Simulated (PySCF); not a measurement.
**One shape, several levels: SiH4O (SMILES O[SiH3])**

Wanted: a comparison of 4 runs (M06-2X/STO-3G, wB97X-V/STO-3G, MP2/STO-3G, UMP2/STO-3G) of SiH4O. The job is set up through a Python script.

The calculation is run with PySCF 2.14.0.

5 further runs of the same task are left out: 1 that didn't finish, 4 set aside as unsound or not needed.

### Step 1. The system as given

The species is SiH4O (6 atoms), meant as a singlet with charge 0. As SMILES, `O[SiH3]`. The O1–Si2 distance was set to 3.625 Å, away from the relaxed value. At this shape a bond of the SMILES string is far longer than usual.

Bond lengths: O1–H3 0.957 Å, Si2–H4 1.489 Å, Si2–H5 1.481 Å, Si2–H6 1.489 Å. Angles: H4–Si2–H5 109.9°, H4–Si2–H6 107.9°, H5–Si2–H6 109.9°.

### Step 2. A single-point energy at M06-2X/STO-3G (run 1)

calc.py reads:

```python
from pyscf import gto, dft

mol = gto.M(
    atom=[
    ('O', (1.443599, -2.682499, 1.146217)),
    ('Si', (-0.035700, 0.346500, -0.187000)),
    ('H', (0.875999, -3.281399, 1.631917)),
    ('H', (-1.128300, 0.045700, -1.152800)),
    ('H', (1.060500, 1.064900, -0.875600)),
    ('H', (-0.602300, 1.202400, 0.891700)),
],
    verbose=3,
    basis='sto-3g',
    charge=0,
    max_memory=1860,
    spin=0,
)

mf = dft.RKS(mol, xc='m06-2x')
mf.grids.level = 5
mf.conv_tol = 1e-10
mf.kernel()
if not mf.converged:
    mf = mf.newton().run(mf.mo_coeff, mf.mo_occ)

e_final = mf.e_tot
print('E = %.10f Eh' % e_final)
```

On the command line:

```console
OMP_NUM_THREADS=1 python calc.py
```

Log:

```text
converged SCF energy = -362.398771780233
E = -362.3987717802 Eh
```

Run time: 12 s. Hardware: 1 thread of Arm Neoverse N1, shared host; peak memory 0.2 GiB.

### Step 3. The energy at wB97X-V/STO-3G (run 2)

start.xyz reads:

```xyz
6
H4OSi
O      1.443599    -2.682499     1.146217
Si    -0.035700     0.346500    -0.187000
H      0.875999    -3.281399     1.631917
H     -1.128300     0.045700    -1.152800
H      1.060500     1.064900    -0.875600
H     -0.602300     1.202400     0.891700
```

calc.py reads:

```python
from pyscf import gto, dft

mol = gto.Mole()
mol.atom = 'start.xyz'
mol.max_memory = 1860
mol.verbose = 4
mol.basis = 'sto-3g'
mol.spin = 0
mol.build()

calc0 = dft.RKS(mol)
calc0.xc = 'wb97x-v'
calc0.nlcgrids.level = 1
calc0.conv_tol = 1e-10
calc0.grids.level = 5
calc0.kernel()
if not calc0.converged:
    calc0 = calc0.newton().run(calc0.mo_coeff, calc0.mo_occ)

energy = calc0.e_tot
print('Final energy', energy)
```

On the command line:

```console
OMP_NUM_THREADS=1 python calc.py
```

Log:

```text
PySCF version 2.14.0

[... 106 lines left out ...]
converged SCF energy = -362.332570858046
Final energy -362.33257085804615
```

It took 2.4 min on 1 thread of Arm Neoverse N1, shared host; peak memory 0.19 GiB.

Run 3 isn't shown in full; the table further down has it.

### Step 4. A single-point energy at UMP2/STO-3G (run 4)

run.py reads:

```python
from pyscf import gto, scf, mp

mol = gto.M(
    atom=[
    ('O', (1.443599, -2.682499, 1.146217)),
    ('Si', (-0.035700, 0.346500, -0.187000)),
    ('H', (0.875999, -3.281399, 1.631917)),
    ('H', (-1.128300, 0.045700, -1.152800)),
    ('H', (1.060500, 1.064900, -0.875600)),
    ('H', (-0.602300, 1.202400, 0.891700)),
],
    max_memory=1860,
    basis='sto-3g',
    verbose=4,
    charge=0,
)

mf = scf.UHF(mol)
mf.conv_tol = 1e-10
mf.kernel()
if not mf.converged:
    mf = mf.newton().run(mf.mo_coeff, mf.mo_occ)
for _ in range(3):
    mo, _, stable, _ = mf.stability(return_status=True)
    if stable:
        break
    mf.kernel(mf.make_rdm1(mo, mf.mo_occ))

pt = mp.MP2(mf, frozen=6).run()
e_final = pt.e_tot
print('E = %.10f Eh' % e_final)
```

On the command line:

```console
OMP_NUM_THREADS=1 python run.py
```

Log:

```text
PySCF version 2.14.0

[... 43 lines left out ...]
[... the frontier-level lines of each cycle are left out ...]
[... 3 lines left out ...]
[... 7 lines left out ...]
[... 1 line left out ...]
[... 1 line left out ...]
[... 42 lines left out ...]
converged SCF energy = -361.634072914992  <S^2> = 1.0048826  2S+1 = 2.2404308
[... 3 lines left out ...]
******** <class 'pyscf.mp.ump2.UMP2'> ********
nocc = (np.int64(7), np.int64(7)), nmo = (12, 12)
frozen orbitals 6
E(UMP2) = -361.684443570786  E_corr = -0.0503706557940685
E(SCS-UMP2) = -361.694180412227  E_corr = -0.0601074972354051
E_corr(same-spin) = -0.000389180443242698
E_corr(oppo-spin) = -0.0499814753508258
E = -361.6844435708 Eh
```

Run time: 1.1 s. Hardware: 1 thread of Arm Neoverse N1, shared host; peak memory 0.12 GiB.

### Step 5. Overview of the runs

| run | level | nlc grid | integration grid | energy (Eh) | dipole moment (D) of the reference | HOMO energy (eV) | LUMO energy (eV) | wall time |
| --- | --- | --- | --- | --- | --- | --- | --- | --- |
| 1 | M06-2X/STO-3G | – | 5 | -362.398772 | 1.57 | -3.32 | -0.43 | 12 s |
| 2 | wB97X-V/STO-3G | 1 | 5 | -362.332571 | 1.58 | -4.24 | 0.63 | 2.4 min |
| 3 | MP2/STO-3G | – | – | -361.643460 | 2.43 | -3.48 | 1.58 | 1.2 s |
| 4 | UMP2/STO-3G | – | – | -361.684444 | 1.83 | -6.65 | 6.55 | 1.1 s |

### Step 6. Results

| quantity | value |
| --- | --- |
| run 4: total energy | -361.68444 Eh |
| run 4: dipole moment (Hartree–Fock density) | 1.83 D |
| run 4: HOMO energy (Hartree–Fock orbitals) | -6.65 eV |
| run 4: LUMO energy (Hartree–Fock orbitals) | 6.55 eV |
| run 4: HOMO–LUMO gap (Hartree–Fock orbitals) | 13.20 eV |
| run 4: correlation energy (6 core orbitals frozen) | -50.4 mEh |
| run 4: ⟨S²⟩ of the reference determinant | 1.005 |

Totals of different functionals can't be ranked against each other. In runs 1, 2, 3, 4 the basis is minimal, so the values are rough. In runs 1, 2, 3 a closed-shell determinant meets a far-stretched bond, which it describes badly. Spin contamination of the reference: run 4 ⟨S²⟩ = 1.00. Where it is this large, the reference is a mixture of spin states, and values that rest on it are in doubt. All runs together took 2.6 min, the longest 2.4 min.
